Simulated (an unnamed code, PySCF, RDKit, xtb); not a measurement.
**CPS: a search for the lowest isomer**

Only the formula CPS is given (odd number of electrons). Aim: find the structure of lowest free energy at 298.15 K, then its properties.

Plan: many cheap relaxations first (GFN2-xTB), then density-functional screening, relaxation at B3LYP/6-31G*, vibrations and a final energy. The numbers are computed, not measured.

6 further runs of the same task are left out: 6 set aside as unsound or not needed.

## (1) Candidates

A program enumerates the bonding patterns with one Lewis structure each (two rings at most, one unusual centre or charged pair), with their diastereomers. O–O, O–halogen and N–halogen bonds and N–N–N chains are not drawn. That gives 4 candidates.

```tsv
label	SMILES	spin
c164	[C]1=PS1	doublet
c301	P#C[S]	doublet
c454	[C]#S#P	doublet
c808	[C]#P=S	doublet
```

Candidates are built by distance geometry, with a force field where one applies, in up to four conformers (letters a to d). 2 starts with atoms placed at random are added, to find patterns that the rules miss.

## (2) Cheap relaxation of all starts

All 6 starts are relaxed the same way. One of them, c164a (enumerated, embedded by distance geometry and MMFF94), in full:

The input, start.xyz:

```xyz
3
c164a
C     -0.967642    -1.309886    -2.240910
P      0.005941    -1.022240    -0.743064
S     -2.124646    -1.388261    -1.082417
```

On the command line:

```bash
xtb start.xyz --gfn 2 --opt --uhf 1
```

The log of the run, cut to the lines that bear on the results:

```text
* xtb version 6.7.1
[...]
          :  # basis functions                  24          :
[...]
          :  # electrons                        15          :
[...]
          :  Hamiltonian                  GFN2-xTB          :
[...]
          :  net charge                          0          :
          :  unpaired electrons                  1          :
[...]
   *** convergence criteria satisfied after 13 iterations ***
[...]
   *** GEOMETRY OPTIMIZATION CONVERGED AFTER 7 ITERATIONS ***
[...]
   *** convergence criteria satisfied after 3 iterations ***
[...]
         ::                     SUMMARY                     ::
         :::::::::::::::::::::::::::::::::::::::::::::::::::::
         :: total energy              -7.779100526925 Eh    ::
         :: gradient norm              0.000052793662 Eh/a0 ::
         :: HOMO-LUMO gap              1.609619945047 eV    ::
         ::.................................................::
         :: SCC energy                -7.819554109702 Eh    ::
         :: -> isotropic ES           -0.005487842329 Eh    ::
         :: -> anisotropic ES          0.002978813098 Eh    ::
         :: -> anisotropic XC          0.002454138971 Eh    ::
         :: -> dispersion             -0.002159523475 Eh    ::
         :: repulsion energy           0.040453582776 Eh    ::
         :: add. restraining           0.000000000000 Eh    ::
         :: total charge              -0.000000000000 e     ::
         :::::::::::::::::::::::::::::::::::::::::::::::::::::
[...]
         8        1.0000           -0.3704922             -10.0816 (HOMO)
         9                         -0.3113398              -8.4720 (LUMO)
[...]
     #   Z          covCN         q      C6AA      α(0)
     1   6          1.901    -0.117    34.371     9.468
     2  15          1.850     0.090   175.033    24.993
     3  16          1.895     0.027   139.970    19.913
[...]
     #   Z sym  total        # sym  WBO       # sym  WBO       # sym  WBO
 ---------------------------------------------------------------------------
     1   6      2.959 --     2      1.696     3      1.263
     2  15      3.010 --     1      1.696     3      1.314
     3  16      2.577 --     2      1.314     1      1.263
 ---------------------------------------------------------------------------
[...]
molecular dipole:
                 x           y           z       tot (Debye)
 q only:        0.078       0.041       0.319
   full:        0.144       0.074       0.577       1.522
molecular quadrupole (traceless):
[...]
          | TOTAL ENERGY               -7.779100526925 Eh   |
          | GRADIENT NORM               0.000052793662 Eh/α |
          | HOMO-LUMO GAP               1.609619945047 eV   |
           -------------------------------------------------
[...]
```

## (3) What the search left

6 of the 6 relaxations converged; 3 ended on a minimum already found. 3 distinct structures remain:

```tsv
label	start	SMILES after	spin	energy (kcal/mol)
c301a	drawn	P#C[S]	doublet	0.0
c056	random and drawn	[C]1=PS1	doublet	26.2
c454a	drawn	[C]#S#P	doublet	86.4
```

GFN2-xTB has no spin polarisation, so it can't rank spin states and is rough for open shells.

## (4) Second filter: single points

A choice of the minima (the low ones first, few conformers of a pattern, up to a cap) and the lowest that fell apart get a single point at r2SCAN-D4/def2-SVP on the tight-binding geometry, and one at HF/STO-3G for comparison. The first, c301a:

The input, input.yaml:

```yaml
basis:
  gaussian:
    orbitals: def2-SVP
crystal:
  periodic: [false, false, false]
  atoms:
    - {symbol: C, position_ang: [-1.017127, -1.222032, -1.370256]}
    - {symbol: P, position_ang: [-2.003381, -1.279313, -0.108417]}
    - {symbol: S, position_ang: [-0.047362, -1.174638, -2.623033]}
hamiltonian:
  xc: {name: r2SCAN}
  dispersion: d4
scf:
  lower_state_search: off
magnetization:
  spin_polarized: true
  initial_magnetization: 1
```

On the command line:

```bash
dft run input.yaml --threads 1 --pin off --max-ram 2610MiB --events-out events.jsonl --progress --plain --runs-dir runs
```

The log of the run, cut to the lines that bear on the results:

```text
Warning: RAYON_NUM_THREADS=1 ignored (pool sized by the plan → 1); use --threads N
Functional definition: r2SCAN
  name "r2SCAN"
[...]
570 factors; their error is unknown
[...]
mean field -21150.23849178 eV, -777.2569284264 hartree, gradient 9.5e-7 eV, S^2 0.768608; 0 other end points of the search recorded, 0 dependent functions left out
reference -21150.23849813 eV, -777.2569286597 hartree; 19, 18 occupied and 31, 32 virtual orbitals, 570 factors
Total energy: -21150.25547280 eV, -777.2575524675 hartree
Checks for a lower state left out: stability, starts, cluster_reference, orbital_swaps, neighbouring_geometries, increment
```

It took 2.4 s on 1 thread of Arm Neoverse V1, shared host.

Relative energies in kcal/mol, each column from its lowest structure that stays in one piece:

```tsv
label	SMILES	spin	GFN2-xTB	HF/STO-3G	r2SCAN-D4/def2-SVP
c301a	P#C[S]	doublet	0.0	0.0	0.0
c056	[C]1=PS1	doublet	26.2	52.3	43.7
c454a	[C]#S#P	doublet	86.4	96.3	94.2
```

## (5) Third filter: density-functional geometries

3 candidates are relaxed at B3LYP/6-31G* (chosen among the lowest in one piece). The first, c301a:

The input, input.yaml:

```yaml
crystal:
  periodic: [false, false, false]
  atoms:
    - {symbol: C, position_ang: [-1.017127, -1.222032, -1.370256]}
    - {symbol: P, position_ang: [-2.003381, -1.279313, -0.108417]}
    - {symbol: S, position_ang: [-0.047362, -1.174638, -2.623033]}
basis:
  gaussian:
    orbitals: 6-31G_st_-spherical.json
magnetization:
  spin_polarized: true
  initial_magnetization: 1
hamiltonian:
  xc: {name: B3LYP}
relax:
  f_tol: 0.003
```

The basis set 6-31G* is read from a file made from the Basis Set Exchange's data (not shown).

On the command line:

```bash
dft run input.yaml --threads 1 --pin off --max-ram 2610MiB --events-out events.jsonl --progress --plain --runs-dir runs
```

The log of the run, cut to the lines that bear on the results:

```text
Warning: RAYON_NUM_THREADS=1 ignored (pool sized by the plan → 1); use --threads N
[...]
Functional definition: B3LYP
  name "B3LYP"
[...]
506 factors; integrals over basis functions are off by at most 2.5e-4 eV
[...]
mean field -21159.05417547 eV, -777.5808988265 hartree, gradient 6.1e-10 eV, S^2 0.765340; 3 other end points of the search recorded, 0 dependent functions left out
[...]
reference -21159.05437520 eV, -777.5809061666 hartree; 19, 18 occupied and 31, 32 virtual orbitals, 506 factors
relax step   1: F+E_penalty+E_count = -21159.05417547 eV  Δ(F+E_penalty+E_count) = +0.000e0 eV  max|allowed force component| = 5.332e-1 eV/Å  Δτ_max = 0.0000 Å  (433 SCF iters, accepted)
[...]
relax step   4: F+E_penalty+E_count = -21159.06002703 eV  Δ(F+E_penalty+E_count) = -3.860e-5 eV  max|allowed force component| = 1.079e-2 eV/Å  Δτ_max = 0.0017 Å  (104 SCF iters, accepted)
[...]
relax step   5: F+E_penalty+E_count = -21159.06003281 eV  Δ(F+E_penalty+E_count) = -5.785e-6 eV  max|allowed force component| = 5.744e-5 eV/Å  Δτ_max = 0.0009 Å  (97 SCF iters, accepted)
506 factors; integrals over basis functions are off by at most 2.5e-4 eV
[...]
mean field -21159.06003281 eV, -777.5811140799 hartree, gradient 7.0e-6 eV, S^2 0.765670; 3 other end points of the search recorded, 0 dependent functions left out
[...]
reference -21159.06023312 eV, -777.5811214410 hartree; 19, 18 occupied and 31, 32 virtual orbitals, 506 factors
Total energy: -21159.06023312 eV, -777.5811214410 hartree
Atom 0 at    -1.016297    -1.224979    -1.375354 Å, force    -0.000032    -0.000057    -0.000035 eV/Å
Atom 1 at    -2.009795    -1.278178    -0.098179 Å, force     0.000042     0.000030    -0.000017 eV/Å
Atom 2 at    -0.041779    -1.172827    -2.628172 Å, force    -0.000011     0.000028     0.000052 eV/Å
Dipole moment:    -0.006080    -0.000327     0.007814 e Å
```

Run time: 1.7 min. Hardware: 1 thread of Arm Neoverse V1, shared host.

Energy change by step (eV): 0.0000, -0.0044, -0.0058, -0.0059, -0.0059.

After the run. Bond lengths: C1–P2 1.619 Å, C1–S3 1.588 Å. Angles: P2–C1–S3 180.0°.

## (6) The relaxed candidates

```tsv
label	spin	r2SCAN-D4/def2-SVP (kcal/mol)	B3LYP/6-31G*, relaxed (kcal/mol)	time
c301a	doublet	0.0	0.0	1.7 min
c056	doublet	43.7	43.9	14 s
c454a	doublet	94.2	94.5	1.9 min
```

c301a: Bond lengths: C1–P2 1.619 Å, C1–S3 1.588 Å. Angles: P2–C1–S3 180.0°.

c056: Bond lengths: C1–P2 1.782 Å, C1–S3 1.794 Å, P2–S3 2.111 Å. Angles: C1–P2–S3 54.1°, P2–C1–S3 72.3°, C1–S3–P2 53.6°.

c454a: Bond lengths: C1–S3 1.588 Å, P2–S3 2.064 Å. Angles: C1–S3–P2 179.9°.

## (7) Harmonic analysis of the finalists

The lowest few in one piece go on as finalists. Harmonic vibrations at B3LYP/6-31G* test each finalist and give the zero-point energy and the thermal terms. The first, c301a:

The input, input.yaml:

```yaml
crystal:
  periodic: [false, false, false]
  atoms:
    - {symbol: C, position_ang: [0.000000, 0.000000, -0.010299]}
    - {symbol: P, position_ang: [0.000000, 0.000000, 1.608665]}
    - {symbol: S, position_ang: [0.000000, 0.000000, -1.598366]}
basis:
  gaussian: {orbitals: 6-31G_st_-spherical.json}
magnetization: {spin_polarized: true, initial_magnetization: 1}
hamiltonian: {xc: {name: B3LYP}}
scf: {lower_state_search: off}
phonons: {}
```

The basis set 6-31G* is read from a file made from the Basis Set Exchange's data (not shown).

On the command line:

```bash
dft run input.yaml --threads 1 --pin off --max-ram 2610MiB --events-out events.jsonl --progress --plain --runs-dir runs
```

The log of the run, cut to the lines that bear on the results:

```text
Warning: RAYON_NUM_THREADS=1 ignored (pool sized by the plan → 1); use --threads N
[... 2 set-up lines as earlier in the session ...]
[...]
506 factors; integrals over basis functions are off by at most 3.8e-4 eV
[...]
mean field -21159.06003282 eV, -777.5811140800 hartree, gradient 4.2e-6 eV, S^2 0.765670; 0 other end points of the search recorded, 0 dependent functions left out
[...]
reference -21159.06023312 eV, -777.5811214410 hartree; 19, 18 occupied and 31, 32 virtual orbitals, 506 factors
[...]
506 factors; integrals over basis functions are off by at most 3.8e-4 eV
mean field -21159.06001759 eV, -777.5811135204 hartree, gradient 2.8e-6 eV, S^2 0.765670; 0 other end points of the search recorded, 0 dependent functions left out
[...]
reference -21159.06021789 eV, -777.5811208814 hartree; 19, 18 occupied and 31, 32 virtual orbitals, 506 factors
[...]
506 factors; integrals over basis functions are off by at most 3.8e-4 eV
[...]
reference -21159.06010535 eV, -777.5811167454 hartree; 19, 18 occupied and 31, 32 virtual orbitals, 506 factors
[...]
506 factors; integrals over basis functions are off by at most 3.7e-4 eV
mean field -21159.05990627 eV, -777.5811094296 hartree, gradient 1.3e-6 eV, S^2 0.765804; 0 other end points of the search recorded, 0 dependent functions left out
[...]
reference -21159.06010660 eV, -777.5811167914 hartree; 19, 18 occupied and 31, 32 virtual orbitals, 506 factors
Total energy: -21159.06023312 eV, -777.5811214410 hartree
Atom 0 at     0.000000     0.000000    -0.010299 Å, force     0.000000    -0.000000     0.000010 eV/Å
Atom 1 at     0.000000     0.000000     1.608665 Å, force    -0.000000     0.000000    -0.000037 eV/Å
Atom 2 at     0.000000     0.000000    -1.598366 Å, force    -0.000000     0.000000     0.000027 eV/Å
Dipole moment:     0.000000     0.000000     0.009905 e Å
Vibrations: 312.90 362.41 630.12 1321.71 cm⁻¹, zero-point energy 0.162862 eV
Checks for a lower state left out: stability, starts, cluster_reference, orbital_swaps, neighbouring_geometries, increment
```

Run time: 24 s. Hardware: 1 thread of Arm Neoverse V1, shared host.

## (8) Thermal terms of the finalists

At 298.15 K and 1 atm, ideal gas, rigid rotor and harmonic oscillator:

```tsv
label	SMILES	spin	point group	lowest mode (cm⁻¹)	zero-point (kcal/mol)	G − E (kcal/mol)
c301a	P#C[S]	doublet	C∞v	313	3.8	-11.6
c056	[C]1=PS1	doublet	Cs	458	2.6	-14.1
c454a	[C][S][P] ‡	doublet	C∞v	17	2.2	-15.2
```

‡ marks the bonded skeleton alone, with all bonds drawn single: no Lewis structure was assigned that passes a check against the bond lengths.

## (9) Last filter: a higher level

Single points at CCSD(T)/def2-TZVPP on the refined geometries decide the order.

c301a, CCSD(T)/def2-TZVPP:

input.yaml: that of step 7 with these lines changed.

```diff
@@ -7,6 +7,5 @@
 basis:
-  gaussian: {orbitals: 6-31G_st_-spherical.json}
+  gaussian: {orbitals: def2-TZVPP}
 magnetization: {spin_polarized: true, initial_magnetization: 1}
-hamiltonian: {xc: {name: B3LYP}}
-scf: {lower_state_search: off}
-phonons: {}
+correlation: {method: ccsd_t, frozen_orbitals: {S: 5, P: 5, C: 1}}
+scf: {omitted_lower_state_checks: [cluster_reference]}
```

On the command line:

```bash
dft run input.yaml --threads 1 --pin off --max-ram 2610MiB --events-out events.jsonl --progress --plain --runs-dir runs
```

The log of the run, cut to the lines that bear on the results:

```text
Warning: RAYON_NUM_THREADS=1 ignored (pool sized by the plan → 1); use --threads N
Functional definition: HF
  name "HF"
[...]
689 factors; integrals over basis functions are off by at most 1.3e-3 eV
[...]
mean field -21119.37351020 eV, -776.1226612745 hartree, gradient 8.7e-6 eV, S^2 1.330431; 4 other end points of the search recorded, 0 dependent functions left out
11 core orbitals not correlated: weight in the atoms' cores, before any rotation towards them, 1.000 or more for the frozen orbitals, at most 0.000 for the correlated occupied ones
reference -21119.37351020 eV, -776.1226612745 hartree; 8, 7 occupied and 96, 97 virtual orbitals, 689 factors
second order -10.86389451 eV of doubles, -0.00000000 eV of singles
cycle   1  -11.33249024 eV  change   -4.7e-1 eV  update   1.4e-1
[...]
cycle  15  -12.28600634 eV  change    1.4e-5 eV  update   8.4e-6
perturbative correction -0.82813931 eV, -0.0304335584 hartree
Total energy: -21132.48765585 eV, -776.6045972379 hartree
Checks for a lower state left out: cluster_reference
```

It took 19 s on 1 thread of Arm Neoverse V1, shared host; peak memory 0.62 GiB.

## (10) c056 at CCSD(T)/def2-TZVPP

The input, input.yaml:

```yaml
basis:
  gaussian:
    orbitals: def2-TZVPP
crystal:
  periodic: [false, false, false]
  atoms:
    - {symbol: C, position_ang: [-1.176038, 0.181076, -0.798360]}
    - {symbol: P, position_ang: [-0.295208, 1.168690, 0.395760]}
    - {symbol: S, position_ang: [0.533755, 0.282595, -1.331260]}
correlation:
  method: ccsd_t
  frozen_orbitals: {S: 5, P: 5, C: 1}
magnetization:
  spin_polarized: true
  initial_magnetization: 1
scf:
  omitted_lower_state_checks: [cluster_reference]
```

On the command line:

```bash
dft run input.yaml --threads 1 --pin off --max-ram 2610MiB --events-out events.jsonl --progress --plain --runs-dir runs
```

The log of the run, cut to the lines that bear on the results:

```text
Warning: RAYON_NUM_THREADS=1 ignored (pool sized by the plan → 1); use --threads N
[... 2 set-up lines as earlier in the session ...]
[...]
692 factors; integrals over basis functions are off by at most 1.2e-3 eV
[...]
mean field -21117.65986299 eV, -776.0596859010 hartree, gradient 9.5e-6 eV, S^2 1.024051; 5 other end points of the search recorded, 0 dependent functions left out
11 core orbitals not correlated: weight in the atoms' cores, before any rotation towards them, 1.000 or more for the frozen orbitals, at most 0.000 for the correlated occupied ones
reference -21117.65986299 eV, -776.0596859010 hartree; 8, 7 occupied and 96, 97 virtual orbitals, 692 factors
second order -11.54533182 eV of doubles, -0.00000000 eV of singles
cycle   1  -11.75218795 eV  change   -2.1e-1 eV  update   1.2e-1
[...]
cycle  21  -12.50537093 eV  change    3.1e-6 eV  update   2.5e-6
perturbative correction -0.86936574 eV, -0.0319486018 hartree
Total energy: -21131.03459966 eV, -776.5511984080 hartree
Checks for a lower state left out: cluster_reference
```

It took 40 s on 1 thread of Arm Neoverse V1, shared host; peak memory 0.84 GiB.

The reference is strongly spin-contaminated for c301a (⟨S²⟩ 1.33), c454a (⟨S²⟩ 1.46), so the correlated energies there are unreliable.

## (11) The ranking

Energies in kcal/mol from c301a; G adds the thermal terms to the CCSD(T)/def2-TZVPP energy. The columns left of the relaxed level are at the tight-binding geometries.

```tsv
label	SMILES	spin	GFN2-xTB	HF/STO-3G	r2SCAN-D4/def2-SVP	B3LYP/6-31G*	HF/def2-TZVPP	MP2/def2-TZVPP	CCSD(T)/def2-TZVPP	G	share at equilibrium	T1
c301a	P#C[S]	doublet	0.0	0.0	0.0	0.0	0.0	0.0	0.0	0.0	100.0 %	0.068
c056	[C]1=PS1	doublet	26.2	52.3	43.7	43.9	39.5	23.8	33.5	31.0	< 0.1 %	0.061
c454a	[C][S][P] ‡	doublet	86.4	96.3	94.2	94.5	96.6	88.9	85.0	81.4	< 0.1 %	0.083
```

‡ marks the bonded skeleton alone, with all bonds drawn single: no Lewis structure was assigned that passes a check against the bond lengths.

Lowest found: c301a, `P#C[S]`, a doublet of point group C∞v. Bond lengths: C1–P2 1.619 Å, C1–S3 1.588 Å. Angles: P2–C1–S3 180.0°.

```xyz
3

C     0.0000    0.0000   -0.0103
P     0.0000    0.0000    1.6087
S     0.0000    0.0000   -1.5984
```

## (12) Density, orbitals and dipole (PBE0/def2-TZVPD)

The input, input.yaml:

```yaml
crystal:
  periodic: [false, false, false]
  atoms:
    - {symbol: C, position_ang: [0.000000, 0.000000, -0.010299]}
    - {symbol: P, position_ang: [0.000000, 0.000000, 1.608665]}
    - {symbol: S, position_ang: [0.000000, 0.000000, -1.598366]}
basis:
  gaussian:
    orbitals: def2-TZVPD
magnetization:
  spin_polarized: true
  initial_magnetization: 1
hamiltonian:
  xc: pbe0
output: {forces: true, orbitals: {seedname: orbitals}}
```

On the command line:

```bash
dft run input.yaml --threads 1 --pin off --max-ram 2610MiB --events-out events.jsonl --progress --plain --runs-dir runs
```

The log of the run, cut to the lines that bear on the results:

```text
Warning: RAYON_NUM_THREADS=1 ignored (pool sized by the plan → 1); use --threads N
Functional definition: PBE0
  name "PBE0"
[...]
781 factors; their error is unknown
[...]
mean field -21151.61687709 eV, -777.3075831522 hartree, gradient 1.6e-5 eV, S^2 0.776785; 0 other end points of the search recorded, 0 dependent functions left out
[...]
reference -21151.61690645 eV, -777.3075842312 hartree; 19, 18 occupied and 107, 108 virtual orbitals, 781 factors
Total energy: -21151.61690645 eV, -777.3075842312 hartree
Atom 0 at     0.000000     0.000000    -0.010299 Å, force    -0.000000    -0.000000    -0.166785 eV/Å
Atom 1 at     0.000000     0.000000     1.608665 Å, force     0.000000    -0.000000    -0.606736 eV/Å
Atom 2 at     0.000000     0.000000    -1.598366 Å, force     0.000000     0.000000     0.773521 eV/Å
Dipole moment:     0.000000    -0.000000     0.031416 e Å
```

It took 7.2 s on 1 thread of Arm Neoverse V1, shared host.

## (13) Frequencies after a tight-binding relaxation (GFN2-xTB)

The input, start.xyz:

```xyz
3
c301a
C      0.000000     0.000000    -0.010299
P      0.000000     0.000000     1.608665
S      0.000000     0.000000    -1.598366
```

On the command line:

```bash
xtb start.xyz --gfn 2 --ohess tight --uhf 1
```

The log of the run, cut to the lines that bear on the results:

```text
* xtb version 6.7.1
[...]
          :  # basis functions                  24          :
[...]
          :  # electrons                        15          :
[...]
          :  Hamiltonian                  GFN2-xTB          :
[...]
          :  net charge                          0          :
          :  unpaired electrons                  1          :
[...]
   *** convergence criteria satisfied after 12 iterations ***
[...]
   *** GEOMETRY OPTIMIZATION CONVERGED AFTER 4 ITERATIONS ***
[...]
   *** convergence criteria satisfied after 3 iterations ***
[...]
         ::                     SUMMARY                     ::
         :::::::::::::::::::::::::::::::::::::::::::::::::::::
         :: total energy              -7.820894073374 Eh    ::
         :: gradient norm              0.000290261031 Eh/a0 ::
         :: HOMO-LUMO gap              2.996167897211 eV    ::
         ::.................................................::
         :: SCC energy                -7.907551460671 Eh    ::
         :: -> isotropic ES            0.000101634736 Eh    ::
         :: -> anisotropic ES         -0.000821892914 Eh    ::
         :: -> anisotropic XC          0.001802771118 Eh    ::
         :: -> dispersion             -0.002087253849 Eh    ::
         :: repulsion energy           0.086657387296 Eh    ::
         :: add. restraining           0.000000000000 Eh    ::
         :: total charge              -0.000000000000 e     ::
         :::::::::::::::::::::::::::::::::::::::::::::::::::::
[...]
         8        1.5000           -0.3795686             -10.3286 (HOMO)
         9                         -0.2694614              -7.3324 (LUMO)
[...]
     #   Z          covCN         q      C6AA      α(0)
     1   6          1.905     0.017    30.661     8.943
     2  15          1.010     0.062   183.884    25.203
     3  16          1.057    -0.079   142.454    20.186
[...]
molecular dipole:
                 x           y           z       tot (Debye)
 q only:        0.000       0.000       0.423
   full:        0.000       0.000       0.171       0.435
molecular quadrupole (traceless):
[...]
          | TOTAL ENERGY               -7.820894073374 Eh   |
          | TOTAL ENTHALPY             -7.810490698835 Eh   |
          | TOTAL FREE ENERGY          -7.838906380613 Eh   |
          | GRADIENT NORM               0.000290240643 Eh/α |
[...]
```

(Part 1 of 2 ends here.)
